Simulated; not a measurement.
Results of rVV10 (PAW) for chalcopyrite AgGaSe2.

Settings: plane-wave cutoff 520 eV, 8×8×8 k mesh, Fermi–Dirac smearing 0.01 eV, no spin polarisation, scalar-relativistic PAW data made under PBE.

Computed points:

```tsv
V (Å³/atom)	E − E_lowest (meV/atom)	P (GPa)
24.966	7.29	2.324
25.486	1.77	1.102
26.006	0.00	0.009
26.526	1.58	-0.966
27.046	6.16	-1.837
```

Question: Estimate the bulk modulus from the pressures at 25.486 and 26.526 Å³/atom, and compare it with a fit to all energies.

Answer: B = −V dP/dV. Between V = 25.486 and 26.526 Å³/atom, dP/dV = (-0.966 − (1.102))/(26.526 − 25.486) = -1.99 GPa per Å³/atom; at the midpoint 26.006 Å³/atom this gives B ≈ 51.7 GPa. The third-order Birch–Murnaghan fit gives V0 = 26.011 Å³/atom, B0 = 51.5 GPa, B′ = 4.7, which lies within 1 % of that estimate.

Shape and atoms are relaxed at each volume.

Note: the gap of the solid is closed in this run; this level leaves the solid without a gap, although one is measured; the bulk modulus comes from volumes at which shape and atoms were relaxed.

Computed values are for the static lattice.

The program is a first-principles code.
